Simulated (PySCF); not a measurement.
Two species compared at the same levels of theory.

First species: C4H3NO.
Numbering: `[N:1]#[C:2][CH2:3][CH:4]=[C:5]=[O:6]` (hydrogens: H7, H8 on C3; H9 on C4)

Second species: C3H4F2S.
Structure used (PBE0-D3(BJ)/def2-SVP), in Å, numbered top down from 1:
```
atom  x, y, z in Å
F1    -1.8988    0.3137   -1.1688
C2    -1.1576    0.2494   -0.0331
C3     0.3169    0.5862   -0.2357
C4     0.8875   -0.6958    0.3632
F5     1.7275   -1.3654   -0.4675
S6    -0.7726   -1.4448    0.5450
H7    -1.6787    0.8351    0.7399
H8     0.6635    1.5270    0.2168
H9     0.5336    0.6012   -1.3133
H10    1.3951   -0.5854    1.3339
```

Levels: B3LYP/def2-SVPD for dipole moment, HOMO energy, LUMO energy, HOMO–LUMO gap, static isotropic polarisability and electronic spatial extent ⟨r²⟩ about the centre of nuclear charge; TDDFT B3LYP/def2-SVPD for lowest singlet excitation; TDA B3LYP/def2-SVPD for lowest triplet excitation (Tamm–Dancoff); ΔSCF B3LYP/def2-SVPD for vertical ionisation energy; PBE0-D3(BJ)/def2-SVP for rotational constant A and rotational constant C. Geometries: PBE0-D3(BJ)/def2-SVP. Each structure is a single optimised conformer of the isolated species, non-relativistic unless stated; the electronic structure was computed with PySCF and density fitting.

The conformers computed, where there is a choice (atom-mapped SMILES and torsion angles):
- `[N:1]#[C:2][CH2:3][CH:4]=[C:5]=[O:6]`: C2–C3–C4–C5 -109°

Values for the first species:

| Quantity | Value |
| --- | --- |
| Dipole moment | 3.37 D |
| HOMO energy | -7.31 eV |
| LUMO energy | -2.00 eV |
| HOMO–LUMO gap | 5.31 eV |
| Lowest singlet excitation | 3.62 eV |
| Lowest triplet excitation (Tamm–Dancoff) | 3.27 eV |
| Static isotropic polarisability | 54.1 au |
| Vertical ionisation energy | 9.84 eV |
| Electronic spatial extent ⟨r²⟩ about the centre of nuclear charge | 697 bohr² |
| Rotational constant A | 12.919 GHz |
| Rotational constant C | 1.576 GHz |

Question: Estimate the same properties for the second species, and the change in each.

Answer: 
```
                                                         property       first     second  second less first
                                                    dipole moment      3.37 D     2.83 D            -0.54 D
                                                      HOMO energy    -7.31 eV   -7.33 eV           -0.02 eV
                                                      LUMO energy    -2.00 eV   -0.85 eV           +1.15 eV
                                                    HOMO–LUMO gap     5.31 eV    6.48 eV           +1.17 eV
                                        lowest singlet excitation     3.62 eV    5.05 eV           +1.43 eV
                         lowest triplet excitation (Tamm–Dancoff)     3.27 eV    4.58 eV           +1.31 eV
                                  static isotropic polarisability     54.1 au    56.8 au            +2.7 au
                                       vertical ionisation energy     9.84 eV    9.86 eV           +0.02 eV
electronic spatial extent ⟨r²⟩ about the centre of nuclear charge   697 bohr²  643 bohr²          -54 bohr²
                                            rotational constant A  12.919 GHz  4.829 GHz         -8.090 GHz
                                            rotational constant C   1.576 GHz  1.855 GHz         +0.279 GHz
```

On the first: The vertical singlet–triplet gap S1 − T1 is 0.35 eV (TDDFT singlet less Tamm–Dancoff triplet; S1: HOMO→LUMO, weight 0.99; T1: HOMO→LUMO, weight 0.99). A dipole of 3.37 D is allowed in C1, and pure rotational transitions are dipole-allowed.

On the second: The vertical singlet–triplet gap S1 − T1 is 0.47 eV (TDDFT singlet less Tamm–Dancoff triplet; S1: HOMO→LUMO, weight 0.99; T1: HOMO→LUMO, weight 0.97). The 10 singlets span 5.05 to 8.15 eV, and their oscillator strengths add up to 0.19.

Wall times with 9 to 10 atoms in the input: PBE0-D3(BJ)/def2-SVP geometry optimisation (2 runs), 15 to 16 s each; TDDFT B3LYP/def2-SVPD (2 runs), 33 to 38 s each. They ran on one thread (processor not recorded). Each time covers all that its run computed.
